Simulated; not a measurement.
Two isomers of C6H12: A = `C1CCCCC1`, B = `C=CCC(C)C`.

Isolated molecules relaxed with PBE0-D4/def2-TZVP; ΔE leaves out vibrations. CCSD(T)/CBS adds triple-zeta CCSD(T) − MP2 to the extrapolated MP2 energy (def2 sets, frozen cores). Functionals use def2-TZVPP. B3LYP here is the variant with VWN-RPA as its local correlation; programs differ in this. One conformer a species, not always the lowest.

Question: Which is lower in electronic energy at CCSD(T)/CBS, and by how much? (Estimate.)

Answer: the program gave: A, by 14.0 kcal/mol.

Question: Give E(B) − E(A) in kcal/mol with HF/def2-TZVPP, PBE-D4, CCSD/def2-TZVPP, B2PLYP, CCSD(T)/def2-TZVPP, PBE0-D4, B3LYP-D4. (An estimate is asked.)

Answer: Computed: HF/def2-TZVPP 11.1, PBE-D4 14.7, CCSD/def2-TZVPP 14.6, B2PLYP 12.3, CCSD(T)/def2-TZVPP 14.2, PBE0-D4 17.6, B3LYP-D4 11.6. None reverses the order clearly.

Largest T1 diagnostic: 0.009.

From PBE to PBE0 (25 % exact exchange), in def2-TZVPP and without D4, E(B) − E(A) moves by +3.0 kcal/mol. The D4 term adds +1.1 kcal/mol with B3LYP and +0.5 kcal/mol with PBE0; it sums over pairs of atoms, weighted by their polarisabilities, and B3LYP, whose exchange is more repulsive, gets the larger term.

Wall times of runs on species here (18 atoms): PBE-D4/def2-TZVPP single point (2 runs), 2.6 to 16 s each; PBE0-D4/def2-TZVP relaxation (2 runs), 11 to 23 s each. They ran on one NVIDIA H100 GPU, with 2 threads of AMD EPYC 7R13. The hosts and some GPUs were shared, so the times are rough. The program was a development build.
